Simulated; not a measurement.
## Which isomer of H2MgNaP gives these data?

These gas-phase data were calculated for one isomer of H2MgNaP at B3LYP-D3(BJ)/6-311G** (harmonic, unscaled wavenumbers; equilibrium rotational constants with average atomic masses):

```
rotational constants            : 9.304, 2.69, 2.122 GHz
all wavenumbers above 1500 cm⁻¹ : 2271, 1566
dipole moment                   : 7.38 D (PBE0/def2-TZVPD)
```

Candidates:

(1) `[Na][Mg][PH2]`, a singlet
(2) `[Na][PH][MgH]`, a singlet

**Question.** Which structure fits?

**Answer.** Candidate (2). 1 mode lies between 2250 and 2520 cm⁻¹, one for each P–H bond, while (1) has 2.

The same quantities for all candidates:

|  | rotational constants (GHz) | wavenumbers above 1500 cm⁻¹ | dipole (D) | E above the lowest, B3LYP-D3(BJ)/6-311G** (kcal/mol) |
| --- | --- | --- | --- | --- |
| (1) | 126.1, 1.222, 1.222 | 2335, 2328 | 7.72 | 0.4 |
| (2) | 9.304, 2.69, 2.122 | 2271, 1566 | 7.38 | 0.0 |

Programs: an electronic-structure code.

Cost: 6 timed runs behind this (inputs of 5 atoms) took 3.9 to 50 s of wall time each (median 15 s), on one thread of Arm Neoverse V2. The hosts were shared, and the program was a development build.
